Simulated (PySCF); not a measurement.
Molecule: `BP`, BH4P.

Structure with atom numbers: `[BH2:1][PH2:2]`. Each H is labelled by its parent atom.

Spin–spin couplings on one PBE0-D3(BJ)/def2-SVP geometry, PySCF, gas phase, non-relativistic, equivalent pairs averaged; isotopes ³¹P, ¹H, ¹¹B; basis pcJ-1.

**Question.** How do the couplings (Hz) change with the functional? Times are CPU seconds on shared hosts with different chips, so compare them loosely.

**Answer.** 
```tsv
functional	functions	¹J(P2,H(P2))	¹J(B1,H(B1))	¹J(B1,P2)	²J(P2,H(B1))	²J(H(B1),H(B1))	²J(B1,H(P2))	²J(H(P2),H(P2))	core-s
HF	98	342.9	161.1	135.2	-14.6	-10.6	-8.4	-7.4	1.8
LDA	98	237.7	115.0	16.2	0.8	-1.7	-1.0	5.4	2.6
PBE	98	246.1	138.2	50.1	-3.0	-3.5	-1.1	3.7	4.1
KT2	98	297.2	144.9	29.4	-7.9	-4.7	-2.6	4.0	4.4
B3LYP	98	279.9	147.5	63.1	4.3	-2.1	-1.4	4.4	3.8
PBE0	98	259.8	139.5	62.0	-4.0	-4.2	-2.3	1.7	4.2
B97-2	98	285.7	142.0	100.1	2.9	-2.1	0.1	1.7	4
BHandHLYP	98	303.3	153.9	83.6	4.5	-2.7	-2.8	2.6	4.4
CAM-B3LYP	98	267.2	143.7	56.9	5.4	-2.0	-2.0	4.4	5.3
```

Hardware for the timed runs behind this: one thread of Arm Neoverse V1 (where recorded). Some machines were shared with other jobs.
